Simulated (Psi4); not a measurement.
# PN (phosphorus nitride): MP3/aug-cc-pVTZ

What is the vertical singlet–triplet gap of PN (phosphorus nitride) at MP3/aug-cc-pVTZ? 

The results are computed with Psi4 1.11.

8 further runs of the same task are left out: 8 that didn't finish.

### Step 1. The molecule

PN has 2 atoms, charge 0, and is taken as a singlet. As SMILES, `N#P`. Geometry: the measured bond length.

Bond lengths: N1–P2 1.491 Å.

### Step 2. The energy at MP3/aug-cc-pVTZ

calc.dat

```
memory 1.6 GB

molecule mol {
  0 1
  N      0.000000     0.000000     0.000000
  P      0.000000     0.000000     1.490866
  symmetry c1
}

set puream true
set e_convergence 1e-09
set d_convergence 1e-08
set scf_type pk
set num_frozen_docc 6
set mp_type conv

energy('mp3/aug-cc-pVTZ')
```

On the command line:

```console
$ psi4 calc.dat calc.out -n 1
```

calc.out:

```text
[...]
  Running in c1 symmetry.
[...]
  Nuclear repulsion =   37.269350243650337
[...]
  Multiplicity = 1
[...]
  Nalpha       = 11
  Nbeta        = 11
[...]
    Number of basis functions: 96
[...]
   @RHF iter   1:  -395.03844653544638   -7.19872e-01   5.36865e-03 ADIIS/DIIS
[...]
   @RHF iter  10:  -395.17688717567222   -9.83391e-12   3.91778e-09 DIIS
[...]
    Orbital Energies [Eh]
    ---------------------
    Doubly Occupied:
       1A    -79.996866     2A    -15.617143     3A     -7.542731
       4A     -5.433853     5A     -5.433853     6A     -5.433747
       7A     -1.138663     8A     -0.665724     9A     -0.485766
      10A     -0.443785    11A     -0.443785
[...]
  @RHF Final Energy:  -395.17688717567222
   => Energetics <=
    Nuclear Repulsion Energy =             37.2693502436503366
    One-Electron Energy =                -619.6206412550330924
    Two-Electron Energy =                 187.1744038357104785
    Total Energy =                       -395.1768871756722774
[...]
 Multipole Moments:
 ------------------------------------------------------------------------------------
     Multipole            Electronic (a.u.)      Nuclear  (a.u.)        Total (a.u.)
 ------------------------------------------------------------------------------------
 L = 1.  Multiply by 2.5417464519 to convert [e a0] to [Debye]
 Dipole X            :         -0.0000000            0.0000000           -0.0000000
 Dipole Y            :         -0.0000000            0.0000000           -0.0000000
 Dipole Z            :          1.6987730           -0.4240837            1.2746893
 Magnitude           :                                                    1.2746893
[...]
	SCS-MP2 Total Energy (a.u.)        :  -395.52505979056070
	SOS-MP2 Total Energy (a.u.)        :  -395.52145785547009
[...]
	SOS-PI-MP2 Total Energy (a.u.)     :  -395.54796329237763
[...]
	MP2 Total Energy (a.u.)            :  -395.53226366074216
[...]
	SCS-MP3 Total Energy (a.u.)        :  -395.52245932770973
[...]
	MP3 Total Energy (a.u.)            :  -395.52186180933825
[...]
```

It took 8.7 s on 1 thread of Intel Xeon 6975P-C (Granite Rapids), shared host; peak memory 1 GiB.

### Step 3. The triplet at the same level

np.xyz

```xyz
2
NP
N      0.000000     0.000000     0.000000
P      0.000000     0.000000     1.490866
```

np_ase.py

```python
import numpy as np
from ase.calculators.psi4 import Psi4
from ase.io import read

a = read('np.xyz')
calc = Psi4(atoms=a, method='mp3', basis='aug-cc-pVTZ', memory='1600MB', num_threads=1, charge=0, multiplicity=3, label='np', reference='uhf')
calc.psi4.set_options({'puream': True, 'e_convergence': 1e-09, 'd_convergence': 1e-08, 'scf_type': 'pk', 'num_frozen_docc': 6, 'maxiter': 100, 'mp_type': 'conv'})
a.calc = calc

print(f'energy: {a.get_potential_energy():.6f} eV')
```

On the command line:

```console
$ python np_ase.py
```

np.dat:

```text
[...]
  Running in c1 symmetry.
[...]
  Nuclear repulsion =   37.269350243650337
[...]
  Multiplicity = 3
[...]
  Nalpha       = 12
  Nbeta        = 10
[...]
    Number of basis functions: 96
[...]
   @UHF iter   1:  -394.88933046778817   -5.70756e-01   5.13888e-03 DIIS/ADIIS
[...]
   @UHF iter  20:  -395.07132737178159   -1.36993e-11   5.56883e-09 DIIS
[...]
   @S^2 Observed:                2.316388045E+00
[...]
    Orbital Energies [Eh]
    ---------------------
    Alpha Occupied:
       1A    -79.998359     2A    -15.664578     3A     -7.538841
       4A     -5.436889     5A     -5.436629     6A     -5.421412
       7A     -1.246461     8A     -0.780235     9A     -0.589347
      10A     -0.568641    11A     -0.562681    12A     -0.303725
    Alpha Virtual:
      13A      0.025390    14A      0.056788    15A      0.074023
      16A      0.084164    17A      0.103048    18A      0.138332
      19A      0.150899    20A      0.152592    21A      0.185869
      22A      0.209852    23A      0.210429    24A      0.273620
      25A      0.292267    26A      0.299358    27A      0.378439
[...]
  @UHF Final Energy:  -395.07132737178159
   => Energetics <=
    Nuclear Repulsion Energy =             37.2693502436503366
    One-Electron Energy =                -619.2317558950974217
    Two-Electron Energy =                 186.8910782796654075
    Total Energy =                       -395.0713273717816492
  UHF NO Occupations:
  HONO-2 :   10  A 1.8587642
  HONO-1 :   11  A 1.0000000
[...]
 Multipole Moments:
 ------------------------------------------------------------------------------------
     Multipole            Electronic (a.u.)      Nuclear  (a.u.)        Total (a.u.)
 ------------------------------------------------------------------------------------
 L = 1.  Multiply by 2.5417464519 to convert [e a0] to [Debye]
 Dipole X            :          0.0000000            0.0000000            0.0000000
 Dipole Y            :         -0.0000000            0.0000000           -0.0000000
 Dipole Z            :          0.5880494           -0.4240837            0.1639656
 Magnitude           :                                                    0.1639656
[...]
	SCS-MP2 Total Energy (a.u.)        :  -395.33505410803616
	SOS-MP2 Total Energy (a.u.)        :  -395.33144419848327
[...]
	SOS-PI-MP2 Total Energy (a.u.)     :  -395.35145318515265
[...]
	MP2 Total Energy (a.u.)            :  -395.34227392714189
[...]
	SCS-MP3 Total Energy (a.u.)        :  -395.33987781851374
[...]
	MP3 Total Energy (a.u.)            :  -395.36156876905221
[...]
```

On the terminal:

```text
energy: -10758.336267 eV
```

Run time: 17 s. Hardware: 1 thread of Intel Xeon 6975P-C (Granite Rapids), shared host; peak memory 1 GiB.

### Step 4. Results

At MP3/aug-cc-pVTZ, 6 core orbitals frozen:

```
                                                           quantity          value
                                              singlet: total energy  -395.52186 Eh
                       singlet: HOMO energy (Hartree–Fock orbitals)      -12.08 eV
                       singlet: LUMO energy (Hartree–Fock orbitals)        0.76 eV
                     singlet: HOMO–LUMO gap (Hartree–Fock orbitals)       12.84 eV
               singlet: correlation energy (6 core orbitals frozen)     -345.0 mEh
                                              triplet: total energy  -395.36157 Eh
triplet: HOMO energy (Hartree–Fock orbitals) (highest over α and β)       -8.26 eV
 triplet: LUMO energy (Hartree–Fock orbitals) (lowest over α and β)       -0.72 eV
               triplet: correlation energy (6 core orbitals frozen)     -290.2 mEh
                         triplet: ⟨S²⟩ of the reference determinant          2.316
                   vertical energy of the triplet above the singlet       4.362 eV
```

**Reading.** At this shape the triplet lies 4.36 eV (421 kJ/mol) above the singlet. ⟨S²⟩ (triplet) is 2.32 where a pure triplet has 2.00: the reference is spin-contaminated.
